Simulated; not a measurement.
Reaction: CH3O2+ (SMILES O=C[OH2+]) → CH3O2+ (SMILES [OH+]=CO)
Each species at its own B3LYP-D3(BJ)/def2-TZVP minimum, one conformer. The product is the C2v conformer of HC(OH)2+ with both O-H bonds turned towards each other; the conformer with one O-H turned away lies lower and would make the reaction more exothermic.

Wanted: isomerisation energy (enthalpy at 298 K, B3LYP-D3(BJ) rigid-rotor harmonic-oscillator terms), in kcal/mol. Radicals and triplets start from unrestricted determinants; spin-orbit coupling is neglected. Cores are frozen in correlated methods. Rows without X2C or -DK are non-relativistic. CBS(X,Y): correlation extrapolated as X^-3, Hartree-Fock from the larger set (Q,5: extrapolated as (X+1)exp(-9√X)). A bracket is a step between two methods taken in the basis named. '+ core + X2C': CCSD(T) terms for core correlation (cc-pwCVTZ) and scalar relativity (cc-pVTZ-DK).

```csv
level,program,isomerisation energy (kcal/mol)
"CCSD(T)/CBS(cc-pVTZ,cc-pVQZ)",unnamed code,-15.7
"CCSD(T)/CBS(cc-pVQZ,cc-pV5Z)",unnamed code,-15.8
"CCSD(T)/CBS(cc-pVQZ,cc-pV5Z) + core + X2C",unnamed code,-15.7
```

**Question.** Estimate the value at CCSD(T)/CBS(cc-pVQZ,cc-pV5Z) + [CCSDT(Q) - CCSD(T)]/cc-pVDZ + core + X2C.

**Answer.** -15.5 kcal/mol; the difference of CCSD(T)/CBS(cc-pVQZ,cc-pV5Z) + core + X2C is -0.2 kcal/mol.
